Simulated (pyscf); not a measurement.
A first-order saddle from PySCF, ωB97X-D3(BJ)/def2-SVP:

```
Si
F 1 1.6072
F 1 1.6109 2 115.93
F 1 1.6167 2 102.42 3 104.08
F 1 1.7836 2 92.84 4 166.06
O 1 1.8660 2 106.33 5 -75.63
C 6 1.2480 1 106.75 2 75.01
F 7 1.2900 6 119.15 1 119.50
H 7 1.1006 6 124.80 1 -80.43
```

Surface: singlet, charge 0. Lowest wavenumbers (cm⁻¹): 304i, 32, 77, 213, 236.

Problem. Which two sides does it connect, and which bonds change?

Solution. F–CH(F)–O–Si(F)(F)–F <-> O=CH–F + F–Si(F)(F)–F, an elimination read from left to right: C–F, O–Si broken and F–Si formed. At ωB97M-D3(BJ)/def2-TZVP it lies +115.4 kJ/mol from the left side (each side as separated species at their lowest minima found). One saddle was located; it need not be the lowest between these sides.
